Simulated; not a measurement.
Isolated molecules relaxed with PBE0-D4/def2-TZVP; ΔE leaves out vibrations. CCSD(T)/CBS is the MP2 limit (def2-TZVPP, def2-QZVPP) plus CCSD(T) − MP2 in def2-TZVPP, frozen cores. This one scheme is used for every species. Each species was taken in one conformer, which may not be the lowest.

Reaction (substitution at a C–O bond): `CCCOCC` + H₂S → `CCCS` + ethanol

| species | SCS-MP2/def2-QZVPP energy (Eh) |
| --- | --- |
| `CCCOCC` | -272.50155 |
| H₂S | -398.93269 |
| `CCCS` | -516.63983 |
| `CCO` | -154.80345 |

**Question.** Work out ΔE.

**Answer.** ΔE = (-516.63983) + (-154.80345) − (-272.50155) − (-398.93269) = -0.00904 Eh = -5.7 kcal/mol. CCSD(T)/CBS gives -5.4 kcal/mol.

Largest T1 diagnostic among the species: 0.010.

In def2-TZVPP, CCSD(T) changes the Hartree–Fock value by −1.2 kcal/mol (the triples alone add −0.2 kcal/mol) and MP2 changes it by −2.8 kcal/mol.

Wall-clock times of runs on species here: PBE0-D4/def2-TZVP vibrational analysis (2 runs), 2.9 to 63 s each. They ran on 2 threads (processor not recorded). Development build of the program.
